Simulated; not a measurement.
Worked example: C5H10O + CHF3S → C5H10S + CHF3O

Species: C5H10O (cyclopentanol) `OC1CCCC1`, singlet; CHF3S (trifluoromethanethiol) `FC(F)(F)S`, singlet; C5H10S (cyclopentanethiol) `SC1CCCC1`, singlet; CHF3O `OC(F)(F)F`, singlet. The partners trade OH for SH; both sit on C, so the bond types are kept.

Shapes, held fixed at every level: PBE0-D4/def2-TZVP. Flexible molecules stand in one conformer, not always the lowest. Programs: an electronic-structure code. The zero-point and thermal change to 298 K, harmonic and unscaled (PBE0-D4/def2-TZVP), is +1.3 kJ/mol.

At CCSD(T)/CBS estimate; 1 Eh = 2625.50 kJ/mol:

```
species  energy (Eh)
 C5H10O  -271.458723
  CHF3S  -735.794238
 C5H10S  -594.065881
  CHF3O  -413.214085
```

Q: Work out ΔH(298 K) of the reaction at this level.

A: 
1. Products less reactants: (-594.065881) + (-413.214085) − [(-271.458723) + (-735.794238)] = -0.027005 Eh = -70.9 kJ/mol.
2. With the thermal change: -70.9 + (+1.3) = -69.6 kJ/mol.

Other levels give -78.9 (MP2/def2-TZVPP) to -64.4 kJ/mol (SPW92/def2-TZVPP). No measured value is set beside it here. The CBS estimate extrapolates MP2 from def2-TZVPP and def2-QZVPP and adds CCSD(T) − MP2 in the triple-zeta set, cores frozen.

Cost: 28 of the runs behind this (inputs of 6 to 16 atoms) needed 0.65 s to 3 min of wall time each (median 5.5 s), on 2 threads of AMD EPYC 7R13 (where recorded), plus one NVIDIA H100 GPU for 14 of the runs. Some hosts and some GPUs were shared with other jobs. The program was a development build.
